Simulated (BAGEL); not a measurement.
# C2HClFO+ (SMILES [O+]#CC(F)Cl): B3LYP/cc-pVDZ (density fitting with qzvpp-jkfit)

Aim: the energy change on altering one bond length of C2HClFO+ at B3LYP/cc-pVDZ (density fitting with qzvpp-jkfit), from 2 runs. 

The calculation is run with BAGEL 1.2.2.

1 further run of the same task is left out (set aside as unsound or not needed). Runs told in other sessions of the task aren't counted.

**1. Starting point**

C2HClFO+ has 6 atoms, charge +1, and is taken as a singlet. As SMILES, `[O+]#CC(F)Cl`. Geometry: relaxed at GFN2-xTB.

Bond lengths: O1–C2 1.116 Å, C2–C3 1.434 Å, C3–F4 1.318 Å, C3–Cl5 1.862 Å, C3–H6 1.107 Å. Angles: O1–C2–C3 178.1°, C2–C3–F4 116.3°, C2–C3–Cl5 86.6°, F4–C3–Cl5 113.1°, C2–C3–H6 116.5°, F4–C3–H6 110.6°, Cl5–C3–H6 111.8°.

**2. A single-point energy at B3LYP/cc-pVDZ (density fitting with qzvpp-jkfit)**

The input, job.json:

```json
{ "bagel": [

{
  "title": "molecule",
  "basis": "cc-pvdz.json",
  "df_basis": "qzvpp-jkfit",
  "angstrom": true,
  "geometry": [
    { "atom": "O", "xyz": [    1.385050,   -0.720780,    1.330660 ] },
    { "atom": "C", "xyz": [    0.560810,   -0.402670,    0.648600 ] },
    { "atom": "C", "xyz": [   -0.474190,    0.045930,   -0.237080 ] },
    { "atom": "F", "xyz": [   -0.795630,   -0.771000,   -1.220490 ] },
    { "atom": "Cl", "xyz": [    0.707750,    1.386410,   -0.759620 ] },
    { "atom": "H", "xyz": [   -1.383790,    0.462100,    0.237930 ] }
  ]
},
{
  "title": "ks",
  "xc_func": "b3lyp",
  "charge": 1
},
{
  "title": "print",
  "file": "orbitals.molden",
  "orbitals": true
}

]}
```

The basis set cc-pVDZ is read from a file made from the Basis Set Exchange's data (not shown).

The run is started by

```bash
$ BAGEL_NUM_THREADS=1 BAGEL job.json > job.out
```

What it wrote:

```text
* using 1 threads per process

  ===============================================================
  ===============================================================

  *** Geometry ***

  { "atom" : "O", "xyz" : [      2.617365,     -1.362077,      2.514583 ] },
  { "atom" : "C", "xyz" : [      1.059777,     -0.760936,      1.225676 ] },
  { "atom" : "C", "xyz" : [     -0.896089,      0.086795,     -0.448016 ] },
  { "atom" : "F", "xyz" : [     -1.503523,     -1.456979,     -2.306392 ] },
  { "atom" : "Cl", "xyz" : [      1.337454,      2.619935,     -1.435474 ] },
  { "atom" : "H", "xyz" : [     -2.614984,      0.873242,      0.449623 ] },

  Number of auxiliary basis functions:      450

  Since a DF basis is specified, we compute 2- and 3-index integrals:
    o Being stored without compression. Storage requirement is 0.022 GB

  Number of basis functions:       79
  Number of electrons      :       47

    * METHOD: MOLECULE                             0.32

  *** Kohn-Sham DFT ***

    * Removing 10849 points whose weight is below 1.00e-10
    * Grid points: 78587

  === Nuclear Repulsion ===
   209.5053795870

       - DIIS with orbital gradients will be used.

  === KS iteration (b3lyp / cc-pvdz.json) ===
      0       -681.24708190          0.12719336           0.42
      1       -589.63438572          0.31740012           0.41
      2       -656.28098248          0.19386959           0.42
      3       -668.23127700          0.15881170           0.42
      4       -701.50854114          0.10825591           0.41
      5       -707.09777696          0.09658273           0.42
      6       -711.42695316          0.02414018           0.41
      7       -710.98397484          0.03981805           0.41
      8       -711.71218472          0.00452894           0.41
      9       -711.71451676          0.00368637           0.41
     10       -711.72254776          0.00156439           0.40
     11       -711.72411090          0.00019456           0.41
     12       -711.72412446          0.00007641           0.41
     13       -711.72412343          0.00009233           0.41
     14       -711.72412850          0.00000629           0.41
     15       -711.72412852          0.00000284           0.42
     16       -711.72412852          0.00000064           0.42
     17       -711.72412852          0.00000024           0.42
     18       -711.72412852          0.00000011           0.42
     19       -711.72412852          0.00000004           0.41
     20       -711.72412852          0.00000002           0.41
     21       -711.72412852          0.00000001           0.41
    * SCF iteration converged.

    * Permanent dipole moment:
           (    0.439515,     0.222789,    -0.976416) a.u.

    * METHOD: KS                                   9.71

    * METHOD: PRINT                                0.02

  ===============================================================
```

It took 10 s on 1 thread of Arm Neoverse N1, shared host; peak memory 0.32 GiB.

**3. The distorted shape, same level**

The input, calc.json:

```json
{ "bagel" : [

{
  "title" : "molecule",
  "basis" : "cc-pvdz.json",
  "df_basis" : "qzvpp-jkfit",
  "angstrom" : true,
  "geometry" : [
    { "atom" : "O", "xyz" : [    2.213022,   -1.079648,    2.039180 ] },
    { "atom" : "C", "xyz" : [    1.388782,   -0.761538,    1.357120 ] },
    { "atom" : "C", "xyz" : [   -0.474190,    0.045930,   -0.237080 ] },
    { "atom" : "F", "xyz" : [   -0.795630,   -0.771000,   -1.220490 ] },
    { "atom" : "Cl", "xyz" : [    0.707750,    1.386410,   -0.759620 ] },
    { "atom" : "H", "xyz" : [   -1.383790,    0.462100,    0.237930 ] }
  ]
},
{ "title" : "ks", "xc_func" : "b3lyp", "charge" : 1 },
{ "title" : "print", "file" : "orbitals.molden", "orbitals" : true }

]}
```

The basis set cc-pVDZ is read from a file made from the Basis Set Exchange's data (not shown).

The run is started by

```bash
$ BAGEL_NUM_THREADS=1 BAGEL calc.json > calc.out
```

What it wrote:

```text
* using 1 threads per process

  ===============================================================
  ===============================================================

  *** Geometry ***

  { "atom" : "O", "xyz" : [      4.182005,     -2.040239,      3.853492 ] },
  { "atom" : "C", "xyz" : [      2.624418,     -1.439098,      2.564585 ] },
  { "atom" : "C", "xyz" : [     -0.896089,      0.086795,     -0.448016 ] },
  { "atom" : "F", "xyz" : [     -1.503523,     -1.456979,     -2.306392 ] },
  { "atom" : "Cl", "xyz" : [      1.337454,      2.619935,     -1.435474 ] },
  { "atom" : "H", "xyz" : [     -2.614984,      0.873242,      0.449623 ] },

  Number of auxiliary basis functions:      450

  Since a DF basis is specified, we compute 2- and 3-index integrals:
    o Being stored without compression. Storage requirement is 0.022 GB

  Number of basis functions:       79
  Number of electrons      :       47

    * METHOD: MOLECULE                             0.31

  *** Kohn-Sham DFT ***

    * Removing 9290 points whose weight is below 1.00e-10
    * Grid points: 80146

  === Nuclear Repulsion ===
   181.1985800439

       - DIIS with orbital gradients will be used.

  === KS iteration (b3lyp / cc-pvdz.json) ===
      0       -668.80954496          0.10128080           0.43
      1       -578.45108594          0.15641523           0.41
      2       -603.79546057          0.18924166           0.42
      3       -669.95796305          0.08175999           0.41
      4       -630.48169098          0.19691555           0.41
      5       -673.19612192          0.15417915           0.41
      6       -682.80220260          0.11886224           0.44
      7       -653.24254723          0.19614376           0.43
      8       -653.65422358          0.19147829           0.41
      9       -663.03589748          0.09771807           0.41
[... 47 lines of this table left out ...]
     57       -711.67211919          0.00000007           0.41
     58       -711.67211919          0.00000008           0.42
     59       -711.67211919          0.00000002           0.42
     60       -711.67211919          0.00000001           0.42
    * SCF iteration converged.

    * Permanent dipole moment:
           (    0.987328,    -0.101023,    -0.257412) a.u.

    * METHOD: KS                                  26.08

    * METHOD: PRINT                                0.02

  ===============================================================
```

Wall time 27 s (1 thread of Arm Neoverse N1, shared host); peak memory 0.33 GiB.

**4. Outcome**

Level: B3LYP/cc-pVDZ (density fitting with qzvpp-jkfit).

| quantity | value |
| --- | --- |
| first shape: total energy | -711.72413 Eh |
| first shape: HOMO energy | -15.47 eV |
| first shape: LUMO energy | -9.59 eV |
| first shape: HOMO–LUMO gap | 5.89 eV |
| distorted shape: total energy | -711.67212 Eh |
| distorted shape: HOMO energy | -15.48 eV |
| distorted shape: LUMO energy | -11.57 eV |
| distorted shape: HOMO–LUMO gap | 3.90 eV |
| energy change with the C2–C3 bond stretched from 1.434 to 2.582 Å | 1.415 eV |

What this shows: With the C2–C3 bond stretched from 1.434 to 2.582 Å the energy rises by 1.42 eV (33 kcal/mol). The first shape isn't relaxed at this level, so the change isn't measured from a minimum.
